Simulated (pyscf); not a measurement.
Thermochemistry of product channels of F–C(F)(O–SiH₃)–O–SiH₃ + H atom (H•) on the doublet surface, in eV, from ωB97M-D3(BJ)/def2-TZVP energies (ideal gas, 1 atm, RRHO with modes under 100 cm⁻¹ raised to 100, one conformer, R ln 2 for chiral ones without a mode under 150 cm⁻¹). Structures and frequencies: ωB97X-D3(BJ)/def2-SVP in PySCF.

| products | ΔE | ΔH(298 K) | ΔG(600 K) | ΔG(900 K) |
|---|---|---|---|---|
| silanol (HO–SiH₃) + F–C•(F)–O–SiH₃ | -0.35 | -0.21 | -0.72 | [?] |
| •O–SiH₃ + F–CH(F)–O–SiH₃ | +0.23 | +0.38 | -0.07 | [?] |

Complete the blanks.


- silanol (HO–SiH₃) + F–C•(F)–O–SiH₃, ΔG(900 K): -0.93
- •O–SiH₃ + F–CH(F)–O–SiH₃, ΔG(900 K): -0.25

The channel to •O–SiH₃ + F–CH(F)–O–SiH₃ turns favourable between 298 and 1200 K (ΔG from +0.14 eV to -0.41 eV).

These are energies of the channels, which say nothing of barriers. F–C(F)(O–SiH₃)–O–SiH₃ lies 1.53 eV over its isomer F–CH(F)–O–SiH₂–O–SiH₃ (electronic energy, ωB97M-D3(BJ)/def2-TZVP). •O–SiH₃ lies 1.08 eV over its isomer HO–SiH₂• (electronic energy, ωB97M-D3(BJ)/def2-TZVP). The orbital near-degeneracy of the XH₃O or XH₃S radical is left out.
